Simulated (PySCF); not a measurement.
Dipole moment and polarisability of `C1=CSCCC1`

Species: C5H8S.
Atom-mapped SMILES: `[CH:1]1=[CH:2][S:3][CH2:4][CH2:5][CH2:6]1` (hydrogens: H7 on C1; H8 on C2; H9, H10 on C4; H11, H12 on C5; H13, H14 on C6)

Cartesian coordinates in Å at the GFN2-xTB level; atoms count from 1:
```xyz
14
C5H8S angstrom
C      1.291   -0.610   -0.404
C      1.694    0.564    0.060
S      0.672    1.846    0.667
C     -0.963    1.186    0.202
C     -1.045   -0.304    0.477
C     -0.129   -1.087   -0.460
H      2.035   -1.300   -0.777
H      2.736    0.838    0.101
H     -1.120    1.404   -0.855
H     -1.684    1.746    0.796
H     -2.078   -0.636    0.342
H     -0.759   -0.495    1.513
H     -0.497   -1.007   -1.490
H     -0.154   -2.147   -0.194
```

Level: CAM-B3LYP/def2-SVPD (PySCF), static field, nuclei fixed, core orbitals frozen in the response. The polarisability tensor in these axes (au):

```
x   78.83  1.70 -0.95
y    1.70 86.62 10.50
z   -0.95 10.50 63.38
```

Diagonalise the tensor; give its mean and Δα, where Δα² is half the sum of the squared differences of the eigenvalues.

Principal values 59.22, 78.81 and 90.79 au; mean 76.28 au = 11.30 Å³ = 12.58 × 10⁻⁴⁰ C²·m²/J; Δα = 27.60 au (36 % of the mean).

What is the dipole moment, and where does it point?

(-1.10, -1.30, -0.61) D, 1.80 D in size, pointing from the negative to the positive side. Measured along this direction, the outermost atoms are H8 at the negative end and H14 and H11 at the positive end.

Find the Langevin capture rate constant for H3+ (3.023 u) meeting this molecule (100.035 u), k = 2.342 × 10⁻⁹ cm³/s × √(α in Å³ / reduced mass in u).

The reduced mass is 2.93 u, so k = 4.60 × 10⁻⁹ cm³/s. The formula leaves out the permanent dipole, which adds to the capture rate.

What depolarisation ratio follows for Rayleigh scattering of linearly polarised light, taking the static tensor?

ρ = 3Δα²/(45ᾱ² + 4Δα²) = 2285.8/(261809 + 3047.8) = 0.00863.

Sum over states: ᾱ = Σ f/ω², ω in Eh. What share falls to these 8 lowest TDDFT singlets (eV, f)? 5.22, 0.0321; 5.65, 0.0459; 5.80, 0.0881; 6.37, 0.0454; 6.57, 0.0094; 6.73, 0.0243; 6.84, 0.0053; 7.17, 0.0082.

They add up to 5.46 au, 7.2 % of the 76.28 au; the largest single term is 1.94 au, from the state at 5.80 eV. Terms in order: 0.87, 1.07, 1.94, 0.83, 0.16, 0.40, 0.08, 0.12 au. Higher excitations give the rest. The strengths listed sum to 0.259.

Geometry: GFN2-xTB, one conformer, isolated molecule.

Run time: the TDDFT CAM-B3LYP/def2-SVPD run behind this (14 atoms in its input) took 31 s on one thread (processor not recorded).
